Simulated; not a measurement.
Someone proposes this structure and relaxes it. [ethanol]+ (intended: bonds 1 C–C, 5 C–H, 1 C–O, 1 H–O), positions of C1 and O3 exchanged.

```xyz
9

C      1.5555     0.3585    -0.0785
C      0.3909    -0.3548    -0.4272
O     -0.8693     0.2268     0.2046
H     -1.7419    -0.3246    -0.1335
H     -0.9801     1.2707    -0.0767
H     -0.8165     0.1621     1.2906
H      0.4936    -1.4138    -0.1456
H      0.3339    -0.2917    -1.5161
H      1.6338     0.3667     0.8823
```
Charge +1, spin multiplicity 2.

Describe the outcome of relaxing it with r2SCAN0/def2-TZVP, unrestricted.

After 39 energy evaluations the energy has fallen by 164.5 kcal/mol and it ends as a complex of C2H4 + H2O (closest contact O3···H6 1.8 Å, total charge +1). Against the start: No longer counted as bonds: C2–O3 (1.52 → 3.59 Å), O3–H6 (1.09 → 1.84 Å). Newly counted as bonds: C1–H6 (2.75 → 1.11 Å). The end point (C1): minimum of the loosely bound pieces.

Final geometry:
```xyz
9

C      0.9846    -0.0276     0.3226
C      1.1781    -0.9361    -0.6919
O     -1.8036     0.8081     0.2983
H     -2.5154     0.4462     0.8274
H     -2.1174     1.6606    -0.0052
H     -0.0348     0.3473     0.5263
H      1.9653    -1.6824    -0.6454
H      0.5283    -0.9373    -1.5615
H      1.8149     0.3212     0.9292
```

Another start of this set ends 6.49 kcal/mol lower at this level (the intended structure, bonds 1 C–C, 5 C–H, 1 C–O, 1 H–O; C1). At the end point <S²> = 0.76. Which piece holds the charge and spin is not read from the run. Distances between the pieces and their soft modes are only loosely converged. Bonds are judged by distance (1.2 times the sum of covalent radii, 1.32 for bridging hydrogen, 1.5 where pieces are held stiffly; atoms across a flat four-ring of two O, N, S or halogen bridges, and doubly bridged s-block atoms, are not joined).
